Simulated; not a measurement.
Ideal-gas functions of CH$_{3}$O− (`C[O-]`) at 500 K and 1 bar, from a frequency run at PBE0-D4/def2-TZVPD.

Molar mass 31.03 g/mol, point group C3v (symmetry number 3), electronic degeneracy 1, moments of inertia 3.173, 17.972, 17.972 u Å². Harmonic wavenumbers (cm⁻¹, unscaled): 1169, 1169, 1190, 1431, 1431, 1455, 2499, 2499, 2616.

Use S(trans) = R[1.5 ln M + 2.5 ln T − 1.1517]; rotational temperatures θ = 24.2544 K / I; S(rot) = R[ln(√π/σ · √(T³/θAθBθC)) + 1.5]; for each mode x = 1.438777 ν̃/T, S = R[x/(eˣ − 1) − ln(1 − e⁻ˣ)] and H = RT x/(eˣ − 1); 1 cm⁻¹ = 0.0119627 kJ/mol; R = 8.31446 J/(mol·K).

**Question.** By hand: the entropy, in J/(mol·K).

**Answer.** Translation 162.4. Rotation: θ = 7.644, 1.3496, 1.3496 K, giving 74.7. Vibration, mode by mode: 1.30, 1.30, 1.23, 0.70, 0.70, 0.66, 0.05, 0.05, 0.04, in all 6.0. Electronic 0.0. Sum 243.1 J/(mol·K).

**Question.** By hand: H − E and G − E in kJ/mol, counted from the electronic energy.

**Answer.** Zero-point energy ½ × 15459 × 0.0119627 = 92.5; thermal vibration 2.4; translation, rotation and pV give 4 RT = 16.6. H − E = 111.5 kJ/mol, and G − E = 111.5 − 500 × 243.1/1000 = -10.1 kJ/mol.

Vibration gives 2 % of the entropy; all modes have x over 3 and are hardly excited.

Wall times of runs on this molecule (5 atoms): PBE0-D4/def2-TZVPD relaxation, 3.6 s; PBE0-D4/def2-TZVPD vibrational analysis, 8 s. They ran on 2 threads (processor not recorded). The program was a development build.
